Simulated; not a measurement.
Input file:

```yaml
crystal:
  periodic: [false, false, false]
  atoms:
    - {symbol: B, position_ang: [0.104639, -1.351203, -0.096932]}
    - {symbol: Si, position_ang: [-0.060235, 0.234815, 1.061926]}
    - {symbol: Si, position_ang: [0.016385, 0.277275, -1.116528]}
    - {symbol: H, position_ang: [0.099494, 0.223750, 2.561128]}
basis:
  gaussian: {orbitals: cc-pVDZ}
magnetization: {spin_polarized: true, initial_magnetization: 2}
hamiltonian: {xc: {name: revPBE}}
```

```sh
$ dft run in.yaml --threads 1 --pin off --events-out ev --progress --plain --max-ram 2393MiB
```

Roughly how long does this take on 1 thread of Arm Neoverse V1, shared host, and how much host memory?

2 s wall and 0.11 GiB.

```
688 factors; their error is unknown
mean field evaluation 1: about -16434.6652 eV, gradient 2.5e1 eV
mean field evaluation 2: about -16403.7379 eV, gradient 5.2e1 eV
mean field evaluation 4: about -16439.4577 eV, gradient 5.1e0 eV
mean field evaluation 8: about -16439.6974 eV, gradient 1.0e-1 eV
mean field evaluation 16: about -16439.6763 eV, gradient 4.9e-4 eV
mean field -16439.67634566 eV, -604.1469624903 hartree, gradient 4.8e-5 eV, S^2 2.013614; 0 other end points of the search recorded, 0 dependent functions left out
reference -16439.67638327 eV, -604.1469638725 hartree; 18, 16 occupied and 37, 39 virtual orbitals, 688 factors
Total energy: -16439.67638327 eV, -604.1469638725 hartree
```
